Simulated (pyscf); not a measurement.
PySCF, gas phase, ωB97X-D3(BJ)/def2-SVP geometries.

### Question
For the elementary gas-phase step HO–Si:–F [singlet] + H₂ -> HO–SiH: [singlet] + HF (singlet surface; F–Si, H–H broken, H–Si, F–H formed), what barrier and reaction energy does ωB97M-D3(BJ)/def2-TZVP give, measured from the separated reactants?

### Answer
ΔE‡ = 199.3 kJ/mol, ΔE = +191.5 kJ/mol. Zero-point energy shifts the barrier by +10.7 kJ/mol. It is a four-centre exchange, with an imaginary mode of 963i cm⁻¹. On the product side the descent ends in a complex, 17.1 kJ/mol under the separated species and 26.7 kJ/mol under the saddle at ωB97X-D3(BJ)/def2-TZVP. The same reactants have a lower exit, to F–SiH: [singlet] + H₂O (barrier +173.0 kJ/mol at ωB97M-D3(BJ)/def2-TZVP, against +199.3 kJ/mol here). This is the saddle that the search found; another between the same sides may lie lower.
